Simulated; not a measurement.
The input, for the program:

```yaml
crystal:
  periodic: [false, false, false]
  atoms:
    - {symbol: Ga, position_ang: [0.000000, 0.000000, 0.516822]}
    - {symbol: Be, position_ang: [0.000000, 0.000000, -3.777346]}
    - {symbol: H, position_ang: [0.000000, 2.493181, 2.169746]}
    - {symbol: H, position_ang: [0.000000, -2.493181, 2.169746]}
    - {symbol: H, position_ang: [0.000000, 0.000000, -6.316090]}
basis:
  gaussian: {orbitals: cc-pVDZ}
total_charge: 1
magnetization: {spin_polarized: false, initial_magnetization: 1}
correlation: {method: ccsd_t, electrons: outside_noble_gas}
scf: {lower_state_search: off}
```

```sh
$ dft run in.yaml --threads 1 --pin off --events-out ev --progress --plain --max-ram 2393MiB
```

Task: One thing in this input was set wrong on purpose, beside settings that are merely unusual. What is the gravest fault, and what does the program do?

Result: Coordinates in the wrong unit (values in bohr typed as Å, so distances are 1.89 times too long). How the run ends: converged.
```
these checks for a lower state are left out or cut short: stability, starts, cluster_reference, orbital_swaps, neighbouring_geometries, increment
580 factors; integrals over basis functions are off by at most 1.5e-3 eV
mean field evaluation 1: about -52757.3249 eV, gradient 9.3e0 eV
mean field evaluation 2: about -52757.3304 eV, gradient 9.3e0 eV
mean field evaluation 4: about -52758.0771 eV, gradient 5.9e0 eV
mean field evaluation 8: about -52758.3950 eV, gradient 2.6e0 eV
mean field evaluation 16: about -52759.5016 eV, gradient 1.7e0 eV
mean field -52759.57813053 eV, -1938.8787345705 hartree, gradient 1.0e-6 eV, S^2 0.750000; 0 other end points of the search recorded, 0 dependent functions left out
15 core orbitals not correlated: weight in the atoms' cores, before any rotation towards them, 1.000 or more for the frozen orbitals, at most 0.000 for the correlated occupied ones
reference -52759.57813053 eV, -1938.8787345705 hartree; 4, 3 occupied and 37, 38 virtual orbitals, 580 factors
second order -4.34000944 eV of doubles, -0.01415063 eV of singles
cycle   1  -3.48097356 eV  change    -1.3e0 eV  update   1.8e-1
cycle   2  -4.34136069 eV  change   -8.6e-1 eV  update   1.5e-1
cycle   3  -4.97473816 eV  change   -6.3e-1 eV  update   1.3e-1
cycle   4  -5.45882702 eV  change   -4.8e-1 eV  update   1.1e-1
cycle   5  -5.83616604 eV  change   -3.8e-1 eV  update   9.6e-2
...
cycle  19  -7.24212128 eV  change   -2.2e-4 eV  update   1.8e-4
cycle  20  -7.24195997 eV  change    1.6e-4 eV  update   9.8e-5
cycle  21  -7.24206206 eV  change   -1.0e-4 eV  update   4.8e-5
cycle  22  -7.24202199 eV  change    4.0e-5 eV  update   2.6e-5
cycle  23  -7.24204401 eV  change   -2.2e-5 eV  update   1.7e-5
cycle  24  -7.24204980 eV  change   -5.8e-6 eV  update   9.6e-6
cycle  25  -7.24203914 eV  change    1.1e-5 eV  update   5.2e-6
cycle  26  -7.24202384 eV  change    1.5e-5 eV  update   2.5e-6
cycle  27  -7.24202561 eV  change   -1.8e-6 eV  update   1.7e-6
cycle  28  -7.24202471 eV  change    9.0e-7 eV  update   1.2e-6
perturbative correction -0.41196327 eV, -0.0151393711 hartree
WARN: these amplitudes may be one of several solutions (largest doubles amplitude 0.99, level shift 7.73 eV)
Total energy: -52767.23211851 eV, -1939.1600134408 hartree
Checks for a lower state left out: stability, starts, cluster_reference, orbital_swaps, neighbouring_geometries, increment
```

The CCSD(T)/cc-pVDZ run behind this (5 atoms in its input) took 17 s (wall time) on one thread of AMD EPYC. The host was shared, and the program was a development build.
